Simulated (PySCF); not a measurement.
Gas-phase reaction: 2 HCl + 2 C4H6 (cyclic) = t-C2H2Cl2 + 2 C3H6 (propylene)

Computed with PySCF and rigid-rotor harmonic-oscillator thermochemistry at 1 bar. † marks an energy on the PBE0/def2-TZVP geometry and frequencies. CCSD(T) freezes the core. All species are closed-shell singlets. CCSD(T) isn't extrapolated to the basis-set limit.

LDA/def2-TZVP† gives ΔH°(298 K) = -94 kJ.

**Question.** What do CCSD(T)/def2-TZVPP†, HF/def2-TZVP†, BLYP/def2-TZVP† give?

**Answer.** CCSD(T)/def2-TZVPP†: -91 kJ; HF/def2-TZVP†: -112 kJ; BLYP/def2-TZVP†: -133 kJ. For scale, ΔH°(298 K) is -94 kJ at this level, -97 kJ at ωB97M-V/def2-TZVP†, and runs from -133 to -65 kJ over the 20 levels computed.
